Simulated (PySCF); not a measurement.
# quartet PO at 6 levels

Wanted: a comparison of 6 runs (U-wB97M-V/cc-pVTZ, UB2PLYP/cc-pVTZ, UB3LYP/cc-pVTZ, UBLYP/cc-pVTZ, UCAM-B3LYP/cc-pVTZ, USVWN5/cc-pVTZ) of quartet PO. The job is set up through a Python script.

The results are computed with PySCF 2.14.0.

4 further runs of the same task are left out: 4 set aside as unsound or not needed.

### 1 The molecule

PO: 2 atoms, total charge 0, spin state quartet. SMILES of the parent species: `O=[P]`. The coordinates come from a PBE0-D4/def2-TZVP relaxation. That shape belongs to the parent species and isn't relaxed for this state.

Bond lengths: O1–P2 1.474 Å.

### 2 The energy at U-wB97M-V/cc-pVTZ (run 1)

Contents of input.xyz:

```xyz
2
OP
O      0.000000     0.000000    -0.009450
P      0.000000     0.000000     1.464540
```

Contents of input.py:

```python
from pyscf import gto, dft

molecule = gto.M(
    atom='input.xyz',
    verbose=3,
    spin=3,
    basis='cc-pvtz',
    max_memory=1860,
    charge=0,
)

mf = dft.UKS(molecule)
mf.xc = 'wb97m-v'
mf.nlcgrids.level = 1
mf.grids.level = 5
mf.conv_tol = 1e-10
mf.kernel()
if not mf.converged:
    mf = mf.newton().run(mf.mo_coeff, mf.mo_occ)

e_final = mf.e_tot
print('Final energy', e_final)
```

On the command line:

```sh
OMP_NUM_THREADS=1 python input.py
```

The program printed:

```text
WARN: HOMO -0.129998089970419 >= LUMO -0.433462788498375

converged SCF energy = -416.380243121153  <S^2> = 3.7589747  2S+1 = 4.0044848
Final energy -416.38024312115306
```

It took 22 s on 1 thread of Arm Neoverse V2, shared host; peak memory 0.34 GiB.

### 3 The energy at UB2PLYP/cc-pVTZ (run 2)

Contents of run.py:

```python
from pyscf import gto, dft, mp

system = gto.Mole()
system.atom = '''
O        0.000000       0.000000      -0.009450
P        0.000000       0.000000       1.464540
'''
system.spin = 3
system.max_memory = 1860
system.verbose = 4
system.basis = 'cc-pvtz'
system.charge = 0
system.build()

calc0 = dft.UKS(system)
calc0.xc = '0.53*HF + 0.47*B88, 0.73*LYP'
calc0.conv_tol = 1e-10
calc0.grids.level = 5
calc0.kernel()
if not calc0.converged:
    calc0 = calc0.newton().run(calc0.mo_coeff, calc0.mo_occ)

pt = mp.MP2(calc0, frozen=6).run()
energy = calc0.e_tot + 0.27 * pt.e_corr
print('PT2 part  %.8f' % (0.27 * pt.e_corr))
print('E = %.10f Eh' % energy)
```

On the command line:

```sh
OMP_NUM_THREADS=1 python run.py
```

The program printed:

```text
PySCF version 2.14.0

[... 53 lines left out ...]
WARN: HOMO -0.129708481660606 >= LUMO -0.423971610231801
[... 54 lines left out ...]
converged SCF energy = -416.151113486337  <S^2> = 3.7683928  2S+1 = 4.0091858
[... 1 line left out ...]
******** <class 'pyscf.mp.ump2.UMP2'> ********
nocc = (np.int64(7), np.int64(4)), nmo = (58, 58)
frozen orbitals 6
E(UMP2) = -416.551340012243  E_corr = -0.400226525905709
E(SCS-UMP2) = -416.5311030705  E_corr = -0.379989584162376
E_corr(same-spin) = -0.115710284912856
E_corr(oppo-spin) = -0.284516240992853
PT2 part  -0.10806116
E = -416.2591746483 Eh
```

Wall time 7.2 s (1 thread of Arm Neoverse V2, shared host); peak memory 0.31 GiB.

Runs 3 to 5 aren't shown in full; the table further down has their settings and results.

### 4 The energy at USVWN5/cc-pVTZ (run 6)

Contents of mol.xyz:

```xyz
2
OP
O      0.000000     0.000000    -0.009450
P      0.000000     0.000000     1.464540
```

Contents of calc.py:

```python
from pyscf import gto, dft

molecule = gto.Mole()
molecule.atom = 'mol.xyz'
molecule.spin = 3
molecule.max_memory = 1860
molecule.charge = 0
molecule.verbose = 4
molecule.basis = 'cc-pvtz'
molecule.build()

mf = dft.UKS(molecule)
mf.xc = 'svwn'
mf.conv_tol = 1e-10
mf.grids.level = 5
mf.kernel()
if not mf.converged:
    mf = mf.newton().run(mf.mo_coeff, mf.mo_occ)

e_final = mf.e_tot
print('E(%s) = %.9f' % ('SVWN5', e_final))
```

On the command line:

```sh
OMP_NUM_THREADS=1 python calc.py
```

The program printed:

```text
PySCF version 2.14.0

[... 59 lines left out ...]
[... the frontier-level lines of each cycle are left out ...]
[... 11 lines left out ...]
[... 11 lines left out ...]
[... 11 lines left out ...]
[... 11 lines left out ...]
[... 1 line left out ...]
cycle= 10 E= -414.63872651969  delta_E= -4.41e-10  |g|= 2.82e-06  |ddm|= 2.6e-05


cycle= 11 E= -414.638726519695  delta_E= -4.49e-12  |g|= 7.13e-07  |ddm|= 3.62e-06


Extra cycle  E= -414.638726519695  delta_E= 2.84e-13  |g|= 6.93e-07  |ddm|= 1.25e-06
converged SCF energy = -414.638726519695  <S^2> = 3.7535342  2S+1 = 4.0017667
E(SVWN5) = -414.638726520
```

Wall time 4.2 s (1 thread of Arm Neoverse V2, shared host); peak memory 0.2 GiB.

### 5 Overview of the runs

```csv
run,level,nlc grid,frozen core orbitals,energy (Eh),dipole moment (D),HOMO energy (eV),⟨S²⟩,wall time
1,U-wB97M-V/cc-pVTZ,1,–,-416.380243,1.51,-8.20,3.759,22 s
2,UB2PLYP/cc-pVTZ,–,6,-416.259175,1.65,-7.50,3.768,7.2 s
3,UB3LYP/cc-pVTZ,–,–,-416.443737,1.46,-5.98,3.759,6.9 s
4,UBLYP/cc-pVTZ,–,–,-416.427281,1.31,-4.73,3.755,6.3 s
5,UCAM-B3LYP/cc-pVTZ,–,–,-416.408998,1.54,-7.58,3.760,9 s
6,USVWN5/cc-pVTZ,–,–,-414.638727,1.41,-5.03,3.754,4.2 s
```

### 6 Summary of results

| quantity | value |
| --- | --- |
| run 6: total energy | -414.63873 Eh |
| run 6: dipole moment | 1.41 D |
| run 6: HOMO energy (highest over α and β) | -5.03 eV |
| run 6: ⟨S²⟩ | 3.754 |

**Reading.** The dipole moment (its size) runs from 1.31 D (UBLYP/cc-pVTZ) to 1.65 D (UB2PLYP/cc-pVTZ). A double hybrid's value is that of its SCF part. Totals of different functionals can't be ranked against each other. All runs together took 55 s, the longest 22 s.
